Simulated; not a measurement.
Lattice constant a (Å) of 24 elemental metals, computed with PBEsol (PAW) and with r²SCAN (PAW). The set holds measured phases with no doubt noted on the run or the magnetic state but for the caveats below. 20 more of the class have both values but aren't in it, for one of these reasons: built or high-temperature cells, doubts on the run or the magnetic state, unlike cells, values of zero, layered or molecular crystals, cells that aren't cubic. Solids without a value at one level (not run, failed, or a magnetic order lost), or held back for tests, aren't counted.

All rows, in order of the shift (worked out from unrounded values):

```
solid   PBEsol  r²SCAN  shift (%)
------  ------  ------  ---------
fcc Al   4.014   3.992      -0.55
fcc Ir   3.830   3.844      +0.37
fcc Cu   3.563   3.577      +0.38
fcc Ni   3.463   3.478      +0.43
bcc W    3.154   3.169      +0.47
fcc Rh   3.780   3.800      +0.53
fcc Pt   3.918   3.940      +0.56
bcc Mo   3.130   3.151      +0.68
bcc Ta   3.281   3.305      +0.73
bcc V    2.959   2.982      +0.80
fcc Pd   3.876   3.908      +0.85
bcc Nb   3.271   3.303      +0.98
fcc Au   4.083   4.125      +1.03
fcc Pb   4.933   4.994      +1.22
fcc Ag   4.054   4.104      +1.24
bcc Na   4.171   4.223      +1.26
bcc Li   3.434   3.477      +1.26
fcc Ca   5.455   5.568      +2.06
bcc K    5.215   5.348      +2.55
bcc Fe   2.788   2.866      +2.81
fcc Sr   5.922   6.101      +3.02
bcc Rb   5.569   5.747      +3.19
bcc Ba   4.881   5.070      +3.88
bcc Cs   6.012   6.273      +4.34
```

The shift from PBEsol to r²SCAN has a median of +1.00 %, and eight in ten lie between +0.39 % and +3.14 %; r²SCAN is the larger in 23 of 24.

The program's runs of these crystals have no spin polarisation, but for bcc Fe, fcc Ni. A magnetic state wasn't tried for fcc Pd, bcc V, fcc Pt, fcc Rh with meta-GGA or hybrid levels, which favour moments.

Density-functional runs with spin start from parallel moments for bcc Fe, parallel moments for fcc Ni.

Spin–orbit coupling is left out, also for the solids with elements from indium on (bcc Ta, fcc Pt, bcc Ba, bcc W, fcc Ir, bcc Cs, fcc Pb, fcc Au); its size isn't shown.

The program's density-functional and Hartree–Fock values are scalar-relativistic unless marked +SOC, with PAW data made under PBE.

The program is a first-principles code.
